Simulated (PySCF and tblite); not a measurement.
Values are calculated unless marked as measured or tabulated.
C₄H₈, numbered as in [CH2:1]=[CH:2][CH2:3][CH3:4]. The same 2 conformers on PBE0-D3(BJ)/def2-SVP geometries, with only the basis set of the single-point energies changed (functional PBE0, solvent none (gas phase), D3(BJ) where defined; PySCF).

Torsions listed: C1–C2–C3–C4. Of a mirror pair one member is shown.

```csv
conformer,shape,symmetry,dipole D
1,-120°,C1 (pair),0.41
2,0°,Cs,0.51
```

Energies (kcal/mol) above conformer 1 and its weight at 298.15 K (thermal terms from GFN2-xTB):

| basis set | E(2) − E(1) | weight of 1 (%) |
| --- | --- | --- |
| def2-TZVP | -0.08 | 70 |
| 6-31G* | 0.03 | 74 |
| def2-SVP | -0.27 | 63 |
| pcseg-1 | ? | ? |
| 6-311G** | -0.07 | 71 |
| def2-SVPD | -0.27 | 63 |
| pcseg-2 | -0.08 | 70 |

**Question.** What does pcseg-1 give?

**Answer.** E(2) − E(1) = -0.13 kcal/mol, weight of conformer 1 68 %.

**Question.** How much does the choice of basis set matter?

**Answer.** The widest range is that of E(2) − E(1), which runs from -0.27 (def2-SVPD) to 0.03 kcal/mol (6-31G*), a spread of 0.30, against RT = 0.59.

Cost: 7 timed runs behind this (inputs of 12 atoms) needed 4 to 21 s of wall time each (median 7.9 s), on one thread of Arm Neoverse V1. The hosts were shared, so the times are rough.
